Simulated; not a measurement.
Breaking the C1–N2 bond in CHN (SMILES C#N) (multiplicity 1 held, fragments rigid). Energies count from the point at 1.146 Å.
Geometry at that point (charge 0, multiplicity 1):
```xyz
3

C      0.0000     0.0000    -0.4969
N      0.0000     0.0000     0.6493
H      0.0000     0.0000    -1.5636
```

Restricted levels (R-, RO-) in cc, def2 and unpolarised 6-31G sets keep to the state of the molecule at rest. Active spaces are followed from a long bond inwards. Levels need not reach the same state.

Frozen-core correlation.

The values were computed with an electronic-structure code (Gaussian basis) for Hartree–Fock, density functionals and correlated methods. Each number belongs to the level named beside it.

R-PBE/cc-pVTZ gives 332.35 kcal/mol for the energy at R = 3.668 Å.

### Question
Predict the shift from PBE, with its sign, for: R-r2SCAN/cc-pVTZ, R-wB97X-V/cc-pVTZ, R-MP2/cc-pVTZ, R-CCSD(T)/cc-pVTZ, SC-NEVPT2 on CASSCF(6,6)/cc-pVTZ, FIC-MRCISD+Q on CASSCF(6,6)/cc-pVTZ.

### Answer
R-r2SCAN/cc-pVTZ 13.41; R-wB97X-V/cc-pVTZ 50.94; R-MP2/cc-pVTZ 5.38; R-CCSD(T)/cc-pVTZ -1331.51; SC-NEVPT2 on CASSCF(6,6)/cc-pVTZ -99.79; FIC-MRCISD+Q on CASSCF(6,6)/cc-pVTZ -97.44 kcal/mol. 3 of 6 lie above PBE; the widest gap is to R-CCSD(T)/cc-pVTZ. At this stretch the restricted CCSD(T) curve has turned over and fallen far below its value at 1.146 Å, which is a failure of the method and not the bond's true energy.

Doubts at one or more of the structures used: a restricted determinant that unrestricted orbitals would lower (R-PBE/cc-pVTZ, R-r2SCAN/cc-pVTZ, R-wB97X-V/cc-pVTZ, R-MP2/cc-pVTZ, R-CCSD(T)/cc-pVTZ); other coupled-cluster roots lie near (R-CCSD(T)/cc-pVTZ); T1 above 0.05 (R-CCSD(T)/cc-pVTZ).

The program is a quantum-chemistry and plane-wave code.
